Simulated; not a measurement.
# A rate constant, worked out

An elementary step of AlH$_{3}$SO, singlet (AlH₃SO ([OH][AlH][SH]) → AlHSO ([OH][Al][S]) + H₂; Al–H, S–H broken or loosened, H–H formed or tightened). The start structure is the reactant molecule, and the electronic barrier above it is 1.973 eV by CCSD(T) at an estimated basis limit (MP2 extrapolated from triple and quadruple zeta, plus CCSD(T) − MP2 in triple zeta). Computed with an electronic-structure code (basis: def2-TZVPP and def2-QZVPP); correlated methods freeze the cores. Extrapolation: Hartree–Fock as exp(−7.88 √X), correlation as X^−2.97. Harmonic wavenumbers at PBE0-D4/def2-TZVP, in cm⁻¹:

Start: 182, 240, 345, 470, 490, 568, 663, 684, 876, 1982, 2710, 3968.

Saddle: 994i, 201, 231, 245, 523, 604, 898, 974, 1001, 1748, 1830, 3960.

Q: Work out the transition-state-theory rate constant at 300 K from these numbers alone (harmonic vibrations; rotation, path degeneracy and anharmonicity left out), and the Wigner tunnelling factor. Use 1 cm⁻¹ = 1.2398 × 10⁻⁴ eV and k_B = 8.617 × 10⁻⁵ eV/K.

A: Zero-point energies, half the sums: start 13178/2 cm⁻¹ = 0.8169 eV; saddle, real modes only, 12215/2 cm⁻¹ = 0.7572 eV.
Barrier with zero-point energy: 1.973 + 0.7572 − 0.8169 = 1.9133 eV.
k_BT = 0.02585 eV, so the barrier is 74.01 k_BT.
Vibrational partition functions from the zero-point level, ln q = −Σ ln(1 − exp(−hν/k_BT)): start 1.508, saddle 1.424.
k = (k_BT/h) exp(ln q‡ − ln q) exp(−E0/k_BT), with log₁₀(k_BT/h in s⁻¹) = 12.80: log₁₀ k = 12.80 + (-0.084 − 74.01)/2.3026 = -19.38, so k ≈ 4 × 10^(-20) s⁻¹.
Wigner factor: 1 + (hν‡/k_BT)²/24 = 1 + (4.77)²/24 = 1.95, too large for this simple formula to be trusted. A change of 1 kcal/mol (0.043 eV) in the barrier would change k by a factor of 5.4 at this temperature.

No T1 diagnostic of these runs exceeds 0.018.

Labels in which every atom is bracketed show which atoms are joined, not bond orders.

For scale, one of the runs: CCSD(T)/def2-TZVPP, 157 basis functions, launched by `dft run in.yaml --threads 2 --pin off --events-out ev --progress --plain --max-ram 4352MiB`. Time: 14 s of wall clock on 2 CPU threads of an Arm Neoverse V2; the host was shared. Peak host memory: 1 GiB.
